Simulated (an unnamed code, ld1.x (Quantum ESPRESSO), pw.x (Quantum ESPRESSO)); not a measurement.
**Equation-of-state test of one PAW potential (radium (Ra))**

```json
{
 "Element": "Ra",
 "Generator": "ld1.x (Quantum ESPRESSO) 7.5",
 "Type": "PAW",
 "Functional": "PBEsol",
 "Relativity": "scalar-relativistic",
 "Frozen core": "[Xe] 4f14 5d10",
 "Valence charge": "10",
 "Reference configuration": "6s2 6p6 6d0 7s1.5 7p0 (charge +0.5)",
 "Partial waves": "6s (bound): rcut 2.35, rcutus 2.75 bohr; 7s (bound): rcut 2.35, rcutus 2.75 bohr; 6p (bound): rcut 2.70, rcutus 2.90 bohr; 7p (bound, empty): rcut 2.70, rcutus 2.90 bohr; 6d (bound, empty): rcut 3.55, rcutus 4.50 bohr; 6d channel at 2.45 Ry: rcut 3.55, rcutus 4.50 bohr",
 "Local potential": "all-electron potential smoothed inside 2.15 bohr (lloc = -1)",
 "Core correction": "Bessel-smoothed model core, default radius (core density twice the valence density)",
 "Augmentation charge": "GAUSS, radius 2.55 bohr"
}
```

Crystal test: fcc Ra in pw.x 7.5, no spin, 9³ k-points, Fermi–Dirac smearing 0.01 Ry, cutoffs 40/320 Ry. The reference is all-electron LAPW (unnamed code) with the same functional, mesh and smearing; V0 and B0 come from Birch–Murnaghan fits to the pressures at five volumes. Errors are pseudo minus all-electron; Δ is the rms difference of the E(V) curves that follow from these fits, minima aligned, over ±6 % about the mean V0. Mesh and smearing are coarse, so the numbers serve the comparison and aren't converged zero-temperature values; the lattice is a test structure that the element need not adopt.

All-electron: a0 = 6.389 Å (V0 = 65.19 Å³/atom), B0 = 7.8 GPa.

Question: How far does the potential miss the all-electron equation of state?

Answer: mean pressure error (GPa): -0.02; a0 (Å): 6.381; a0 error (%): -0.11; B0 error (%): +0.5; Δ (meV/atom): 0.4.

```
V (Å³/atom)  P all-electron (GPa)  P pseudo (GPa)
     64.820                  0.04            0.02
     66.526                 -0.15           -0.18
     68.232                 -0.33           -0.36
     69.938                 -0.50           -0.52
     71.644                 -0.64           -0.66
```

Question: At the middle volume, how do free energy and pressure move when the wave cutoff is lowered (ecutrho held at 320 Ry)?

Answer:

| cutoff (Ry) | shift of F (meV/atom) | shift of P (GPa) |
| --- | --- | --- |
| 18 | +4.9 | -0.01 |
| 24 | +2.1 | -0.02 |
| 32 | +0.3 | -0.00 |

The run at the middle volume (35 k-points, 30 iterations) took about 62 s on one core of a shared host (Neoverse-V1, 64 threads, 503 GiB, load 43).
